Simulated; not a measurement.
CsCl-type TlCl was calculated with r²SCAN (plane waves, PAW).

Numerical settings: plane-wave cutoff 600 eV, 6×6×6 k mesh, finite displacements, scalar-relativistic PAW data made under PBE.

Computed at the level's own relaxed cell.

Space group Pm-3m (No. 221); a = b = c = 3.8386 Å, α = β = γ = 90.00°

```
atom  site  symmetry       x       y       z
----  ----  --------  ------  ------  ------
Tl      1a      m-3m  0.0000  0.0000  0.0000
Cl      1b      m-3m  0.5000  0.5000  0.5000
```

Harmonic phonon frequencies (cm⁻¹; i marks an imaginary mode; at Γ without the LO shift):

| q point | frequencies |
|---|---|
| Γ | 0 0 0 46 46 46 |
| X | ___ |
| M | 8i 45 45 70 89 89 |

### Question
Complete the blanks.

### Answer

- X, frequencies: 13 13 70 87 87 167

With the long-range field the LO mode at Γ lies at 162 cm⁻¹.
